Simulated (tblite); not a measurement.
Species: C3H8N2.
Geometry (GFN2-xTB, Å), atoms numbered from 1 in this order:
```xyz
13
C3H8N2 angstrom
C      1.8900   -0.6270    0.5766
C      1.3156    0.5446   -0.1713
N      0.1003    0.7422   -0.4706
N     -0.8595   -0.1531   -0.2017
C     -2.2070    0.3575   -0.2156
H      1.3862   -0.7569    1.5375
H      1.7603   -1.5467    0.0032
H      2.9496   -0.4774    0.7598
H      1.9944    1.3120   -0.5113
H     -0.6718   -0.8646    0.5025
H     -2.4928    0.8417    0.7265
H     -2.2722    1.0899   -1.0171
H     -2.8974   -0.4618   -0.4150
```

Calculated harmonic vibrations of the isolated species, GFN2-xTB (tblite), most abundant isotopes, no scaling. Errors from tens to a few hundred cm⁻¹ against measured bands are possible. One conformer, not necessarily the lowest.

Harmonic wavenumbers (cm⁻¹): 103.0, 141.3, 149.5, 208.8, 349.7, 472.6, 613.9, 661.4, 774.3, 951.3, 1007.2, 1011.6, 1080.0, 1104.5, 1170.0, 1200.9, 1322.8, 1372.0, 1392.7, 1403.0, 1470.8, 1485.6, 1486.0, 1488.9, 1705.6, 2901.0, 2965.9, 2986.3, 3005.4, 3044.7, 3055.6, 3078.8, 3265.9.

A = 15883, B = 2799, C = 2476 MHz; mass 72.069 u (most abundant isotopes); point group C1, symmetry number 1.

What is the zero-point energy?

½Σν̃ = 24216 cm⁻¹ = 289.68 kJ/mol.

Give the ideal-gas entropy at 500 K and 1 bar in the rigid-rotor, harmonic-oscillator model (classical rotation).

Translation 172.95, rotation 113.07, vibration 106.89: S = 392.9 J/(mol K).

And Cp and H(500 K) − H(0)?

Cp = 148.25 J/(mol K), of which vibrations give 114.99 (their classical limit is 33 R = 274.4); H(500 K) − H(0) = 45.15 kJ/mol without the zero-point energy, 28.52 from vibrations.

Blend soft modes into free rotors: weight 1/[1 + (100 cm⁻¹/ν̃)⁴] for the oscillator and the rest for a rotor with moment μB/(μ + B), μ = h/(8π²ν), B = 10⁻⁴⁴ kg m². What vibrational entropy results?

103.57 J/(mol K) in place of 106.89, which changes −T·S at 500 K by +1.66 kJ/mol.

Which modes carry the vibrational entropy at 500 K?

103.0 cm⁻¹: 18.46; 141.3 cm⁻¹: 15.85; 149.5 cm⁻¹: 15.39; 208.8 cm⁻¹: 12.67; 349.7 cm⁻¹: 8.60; 472.6 cm⁻¹: 6.37 J/(mol K); the other 27 give 29.54 together.

What must be added to the electronic energy to get the Gibbs energy at 500 K and 1 bar?

ZPE + [H(500 K) − H(0)] − T·S = 289.68 + 45.15 − 196.45 = 138.38 kJ/mol.

How do the functions run with temperature in this model?

```csv
T (K),S (J/(mol K)),Cp (J/(mol K)),H − H(0) (kJ/mol),G − H(0) (kJ/mol),ln q(vib)
100,247.5,58.0,4.34,-20.41,0.58
200,294.1,78.3,11.18,-47.64,1.91
300,330.0,100.9,20.11,-78.89,3.27
800,474.5,199.2,97.86,-281.78,10.08
1000,521.6,222.4,140.12,-381.48,12.71
```

q(vib) and H(0) count from the zero-point level.

Hindered rotation and anharmonicity are outside this model. Other conformers, if any are populated, would add a mixing term that is left out. The structure is chiral; the term R ln 2 for an equal mix with its mirror image is left out.
